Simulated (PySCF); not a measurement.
**Computed properties of C5H5N, SMILES c1ccncc1**

pyridine (C5H5N), SMILES c1ccncc1. Geometry optimised at ωB97X-D3(BJ)/def2-SVP. The values are those of a single conformer. All values are computed for the isolated molecule unless a solvent is named; none is compared with measurement here.

**Structure.** The optimised structure has C2v symmetry. All 27 harmonic modes at ωB97X-D3(BJ)/def2-SVP (PySCF) are real, so it is a minimum. With heavy atoms numbered as in [cH:1]1[cH:2][cH:3][n:4][cH:5][cH:6]1, the shortest bond between them is N4–C5 at 1.334 Å and the longest C2–C3 at 1.397 Å.

**Vibrations.** The strongest infrared lines (harmonic, unscaled, degenerate partners summed) lie at 727 cm⁻¹ (52 km/mol, H 73 %, C 23 %), 1495 cm⁻¹ (29 km/mol, C 45 %, H 40 %, N 15 %), 1692 cm⁻¹ (27 km/mol, C 86 %, H 9 %). The softest mode is at 393 cm⁻¹ and the zero-point energy is 56.4 kcal/mol.

**Electronic structure.** PBE0/def2-TZVP (PySCF) places the frontier levels at -7.41 and -0.85 eV, a gap of 6.56 eV, and gives a dipole moment of 2.21 D and a mean polarisability of 60.2 bohr³.

**Excitations.** TDA-CAM-B3LYP/def2-SVPD (PySCF) has S1 at 5.08 eV (244 nm, f = 0.006, weak); the most intense of the 10 singlets computed lies at 8.03 eV (f = 0.84). T1 (TDA) is at 4.24 eV, 0.84 eV under S1. No vertical singlet excitation falls in the visible range (under 3.1 eV).

**NMR.** GIAO shifts at B3LYP/pcSseg-1 (PySCF) (non-relativistic, atoms alike by connectivity averaged): ¹³C from 131.5 to 159.3 ppm against TMS; ¹H from 7.4 to 9.0 ppm against TMS.
